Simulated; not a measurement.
By single points with B3LYP-D3(BJ)/def2-TZVP it is the lowest of the spin states computed. This state lies 0.07 eV below the relaxed state of multiplicity 1.

B3LYP has the VWN-RPA correlation part, as in Gaussian. 

CoH12O6 (charge +3), multiplicity 5 (charge 3, multiplicity 5)

The numbers are results of an electronic-structure code with B3LYP-D3(BJ)/def2-TZVP // r2SCAN-D4/def2-SVP, not measurements.

* **highest occupied spin orbital**: -22.87 eV
* **charge on the central atom (Mulliken)**: 0.91 e
* **total energy**: -1840.5173 Ha
* **cost**: around 110 core-seconds (rough)

Bonds (Å): Co1–O2 2.022, Co1–O5 2.022, Co1–O8 2.022, Co1–O11 2.021, Co1–O14 2.022, Co1–O17 2.022, O2–H3 0.981, O2–H4 0.981, O5–H6 0.981, O5–H7 0.981, O8–H9 0.981, O8–H10 0.981, O11–H12 0.981, O11–H13 0.981, O14–H15 0.981, O14–H16 0.981, O17–H18 0.981, O17–H19 0.981. Bond angles (°): O2–Co1–O5 90.3, O2–Co1–O8 90.4, O2–Co1–O11 180.0, O2–Co1–O14 89.7, O2–Co1–O17 89.6, O5–Co1–O8 90.3, O5–Co1–O11 89.7, O5–Co1–O14 180.0, O5–Co1–O17 89.7, O8–Co1–O11 89.7, O8–Co1–O14 89.7, O8–Co1–O17 180.0, O11–Co1–O14 90.3, O11–Co1–O17 90.3, O14–Co1–O17 90.3, Co1–O2–H3 127.0, Co1–O2–H4 126.4, H3–O2–H4 106.4, Co1–O5–H6 127.0, Co1–O5–H7 126.4, H6–O5–H7 106.4, Co1–O8–H9 127.0, Co1–O8–H10 126.4, H9–O8–H10 106.4, Co1–O11–H12 126.4, Co1–O11–H13 127.0, H12–O11–H13 106.4, Co1–O14–H15 126.4, Co1–O14–H16 127.0, H15–O14–H16 106.4, Co1–O17–H18 126.4, Co1–O17–H19 127.0, H18–O17–H19 106.4.
Charge +3, spin multiplicity 5.
